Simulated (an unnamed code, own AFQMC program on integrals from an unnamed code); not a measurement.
## Atomization energy of C$_{2}$H$_{7}$AlFNS, singlet, worked out

| atom | x (Å) | y (Å) | z (Å) |
| --- | --- | --- | --- |
| C | -1.0386 | -1.3549 | -0.1507 |
| N | -0.0578 | -0.3084 | 0.0141 |
| C | 1.2392 | -0.7859 | 0.4266 |
| Al | -0.4133 | 1.4017 | -0.2601 |
| F | -1.9438 | 1.8496 | -0.7405 |
| S | 1.1030 | 2.9397 | 0.0161 |
| H | -0.7287 | -2.0934 | -0.9162 |
| H | -2.0075 | -0.9378 | -0.4649 |
| H | -1.2054 | -1.9146 | 0.7907 |
| H | 1.9537 | 0.0455 | 0.5378 |
| H | 1.6714 | -1.4946 | -0.3071 |
| H | 1.1950 | -1.3133 | 1.4000 |
| H | 0.2531 | 3.9319 | -0.3310 |

Basis def2-SVP. Noble-gas cores (and the filled d shells of Ga–Kr and In–Xe) are frozen. Integrals, coupled cluster, full CI and functionals: unnamed code; the random walks run on the same integrals in our own AFQMC program. ph-AFQMC/CISD is guided by a CISD state made of CCSD amplitudes; releasing the constraint for a short imaginary time cuts its bias at the price of noise, slowly where states lie close. Uncertainties: one standard error, sampling alone.

Total energies in eV. CBS is CCSD(T) at the limit of def2-TZVPP/QZVPP (MP2 extrapolated, CCSD(T) minus MP2 added); the highest rung of each member is named.

Cautions: C₂H₇AlFNS (singlet): the released value is read at 0.63 1/Eh with a noise of 22 meV, more than in the cases checked, later times being too noisy (meV from the phaseless value at times in 1/Eh: -9 ± 22 at 0.21, 3 ± 21 at 0.42, 4 ± 22 at 0.63, -81 ± 37 at 0.90).

```
            member  count  CCSD(T)/def2-SVP  highest rung in def2-SVP           which  CCSD(T)/CBS
       C (triplet)     +2        -1026.2885                -1026.2976             FCI   -1028.3711
       N (quartet)     +1        -1480.8904                -1480.8953             FCI   -1483.9068
      Al (doublet)     +1        -6580.6238                -6580.6306             FCI   -6583.4737
       F (doublet)     +1        -2705.7565                -2705.7621             FCI   -2712.1238
       S (triplet)     +1       -10815.6525               -10815.6618             FCI  -10821.4117
       H (doublet)     +7          -13.5861                  -13.5861             FCI     -13.6059
C₂H₇AlFNS, singlet     -1       -23778.1444      -23778.2352 ± 0.0215  released AFQMC  -23803.3107
```

Work out the best estimate of the atomization energy: the CCSD(T)/CBS difference plus the step from CCSD(T) to the highest rung.

Sums with the counts: CCSD(T)/CBS 50.4112 eV, highest rung 47.5875 eV, CCSD(T)/def2-SVP 47.5415 eV. The step is 47.5875 − 47.5415 = 0.0460 eV, so the best estimate is 50.4112 + (0.0460) = 50.4572 eV = 1163.6 kcal/mol, with sampling noise 0.022 eV. The basis set is worth 2.870 eV of it. Zero-point, core-correlation and spin–orbit terms aren't in it. Past Ne the Hartree–Fock part of each CBS total tends to overshoot, since the cores don't follow the formula; that largely cancels in the difference.

Best estimates are given only where the step beyond CCSD(T) is under 0.3 eV and no member's determinant is very poor (T1 over 0.05, or 0.07 for open shells, ⟨S²⟩ too high by 0.3, two states mixed), so the hardest cases are missing from such tables.

Each member of a difference takes its own highest rung, so a best estimate needn't equal the limit plus the step of one row. Released energies are given only where the last usable release times agree within the noise; a slower fall can still hide under it.

Time and hardware: timed runs behind this (inputs of 13 atoms), on AMD EPYC 7R13 (Zen 3). Of these: CCSD(T)/def2-SVP in the unnamed code, 4.2 s on one NVIDIA H100 GPU, with one thread; PBE/def2-SVP in the unnamed code, 5.5 s on one thread. The times give a sense of scale, and aren't a controlled comparison. The hosts and some GPUs were shared with other jobs. The unnamed code was a development build.
